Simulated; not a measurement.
Molecule: C4H13NSi, net charge 0, singlet state. SMILES: CC(C)(C)N[SiH3]
Coordinates optimised at B3LYP-D3(BJ)/def2-TZVP:
```
C
N 1 1.4710
H 2 1.0095 1 112.15
C 1 1.5300 2 109.01 3 168.90
H 4 1.0905 1 110.82 2 -58.29
H 4 1.0905 5 108.55 1 121.18
H 4 1.0928 5 108.34 6 116.29
C 1 1.5313 2 108.26 3 49.80
H 8 1.0906 1 110.42 2 59.86
H 8 1.0916 9 108.75 1 -122.06
H 8 1.0930 9 108.17 10 -116.78
C 1 1.5364 2 110.56 3 -70.46
H 12 1.0911 1 110.53 2 -60.03
H 12 1.0921 13 108.02 1 -120.89
H 12 1.0924 13 108.33 14 -116.84
Si 2 1.7211 3 115.55 1 -158.28
H 16 1.4815 2 105.72 3 -16.18
H 16 1.4826 17 109.51 2 120.96
H 16 1.4896 17 108.63 18 115.63
```
Charge 0, spin multiplicity 1.

Wanted: enthalpy of formation at 298 K, in kcal/mol. Conventions: valence correlation only; non-relativistic; open shells spin-unrestricted; spin-orbit terms left out; 6-31G* and kin with 6d, 5d where marked; dispersion terms only where a functional's name holds one. CBS(X,Y): correlation extrapolated as X^-3; Hartree-Fock from the larger set. [CCSD(T)-MP2]/basis is that difference in the basis named. Ab initio and DFT rows: single points at B3LYP-D3(BJ) geometries, with unscaled harmonic terms from B3LYP/6-31G* at its own minima, enthalpies of formation by atomisation with measured atoms.

```tsv
species	coefficient	E at PBE/6-31G*, Eh	E at B3LYP/def2-TZVPD, Eh	H(298 K) - E, kcal/mol
CC(C)(C)N[SiH3]	+1	-504.02530	-504.63495	109.33
C atom	-4	-37.78288	-37.85953	-
H atom	-13	-0.49743	-0.50215	-
N atom	-1	-54.51279	-54.60405	-
Si atom	-1	-289.20204	-289.39218	-
```

The atoms take no thermal term, since their enthalpies of formation at 0 K are used: the result is the sum of coefficient times E, plus the molecule's thermal term, plus number times (enthalpy of formation minus H(298) - H(0)) over the atoms. Measured values of the atoms (G2/97 table in ASE), kcal/mol:

```json
[
 {"atom": "C", "number": "4", "enthalpy of formation of the gas at 0 K": "169.98", "H(298) - H(0) of the element's standard state": "0.25"},
 {"atom": "H", "number": "13", "enthalpy of formation of the gas at 0 K": "51.63", "H(298) - H(0) of the element's standard state": "1.01"},
 {"atom": "N", "number": "1", "enthalpy of formation of the gas at 0 K": "112.53", "H(298) - H(0) of the element's standard state": "1.04"},
 {"atom": "Si", "number": "1", "enthalpy of formation of the gas at 0 K": "106.60", "H(298) - H(0) of the element's standard state": "0.76"}
]
```

Coupled cluster is a level with limits of its own, used here on species with T1 under 0.025 (0.045 for open shells) and stable references: RI-MP2/CBS(aug-cc-pV(T+d)Z,aug-cc-pV(Q+d)Z)+[CCSD(T)-MP2]/aug-cc-pV(T+d)Z. Value to compare with, RI-MP2/CBS(aug-cc-pV(T+d)Z,aug-cc-pV(Q+d)Z)+[CCSD(T)-MP2]/aug-cc-pV(T+d)Z: -30.4 kcal/mol. 1 Eh = 627.5095 kcal/mol.

### Question
Work the quantity out at each level, and compare with RI-MP2/CBS(aug-cc-pV(T+d)Z,aug-cc-pV(Q+d)Z)+[CCSD(T)-MP2]/aug-cc-pV(T+d)Z.

### Answer

- PBE/6-31G*: the sum of coefficient times E is -2.71236 Eh, or -1702.03 kcal/mol; the thermal terms add 109.33; the atoms' measured terms add 1554.31. Result: -38.4 kcal/mol. Its difference against RI-MP2/CBS(aug-cc-pV(T+d)Z,aug-cc-pV(Q+d)Z)+[CCSD(T)-MP2]/aug-cc-pV(T+d)Z is -8.0 kcal/mol.
- B3LYP/def2-TZVPD: the sum of coefficient times E is -2.67265 Eh, or -1677.11 kcal/mol; the thermal terms add 109.33; the atoms' measured terms add 1554.31. Result: -13.5 kcal/mol. Its difference against RI-MP2/CBS(aug-cc-pV(T+d)Z,aug-cc-pV(Q+d)Z)+[CCSD(T)-MP2]/aug-cc-pV(T+d)Z is 16.9 kcal/mol.
